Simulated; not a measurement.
# Electronic dielectric constant ε∞ of A-type hexagonal La2O3 at several levels of theory

No measured value is used here.

```
level (code)           value  cell (Å³/atom)
---------------  -----------  --------------
LDA     4.90 ± 0.01           15.54
PBE     4.77 ± 0.01           16.64
PBEsol  4.89 ± 0.01           15.96
r²SCAN         4.45           16.43
```

For crystals that are not cubic the mean over three axes is given.  A ± on a computed value is a rough bar: the spread of its extrapolation, a floor set from checks against published values, or a statistical error. Each level is taken at its own relaxed cell. Cutoffs differ between the levels. The program's density-functional and Hartree–Fock values are scalar-relativistic unless marked +SOC, with PAW data made under PBE.

The program is an electronic-structure code.
